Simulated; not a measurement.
CH4AlN (`[CH2]1[NH][AlH]1`). Charge 0, multiplicity 1.

Cartesian coordinates in Å:
```
C -0.1353 0.4314 -0.7160
N 0.8467 -0.1029 0.2947
Al -0.7257 -0.5707 0.8098
H -0.2050 1.5205 -0.7713
H -0.0614 -0.0028 -1.7161
H 1.8334 0.0546 0.1903
H -1.5526 -1.3302 1.9086
```

Task: List the harmonic frequencies (cm⁻¹, unscaled) at PBE0-D4/def2-TZVP. (Best estimate.)

Result: The calculation gave: 349, 456, 498, 627, 733, 791, 1000, 1021, 1107, 1179, 1488, 1981, 3041, 3095, 3647.

Task: Is this a minimum?

Result: Yes, all 15 modes are real.

Task: Give the ideal-gas thermochemistry at 298.15 K and 1 bar (rigid rotor, harmonic oscillator; point group Cs, symmetry number 1).

Result: Zero-point energy 125.7 kJ/mol; H(298) − E = 139.0 kJ/mol; entropy 270.1 J/(mol·K), of which translation 159.3, rotation 94.9, vibration 15.9; G(298) − E = 58.5 kJ/mol.

Task: And at 400, 500, 600, 800 and 1000 K?

Result: 
```tsv
T (K)	H − E (kJ/mol)	S (J/mol/K)	G − E (kJ/mol)
400	146.5	291.6	29.9
500	155.2	310.9	-0.3
600	164.8	328.5	-32.3
800	186.4	359.4	-101.1
1000	210.1	385.8	-175.7
```

Wall times of runs on this molecule (7 atoms): PBE0-D4/def2-TZVP relaxation, 12 s; PBE0-D4/def2-TZVP vibrational analysis, 42 s. They ran on 2 threads of Arm Neoverse V2. The hosts were shared, and the program was a development build.
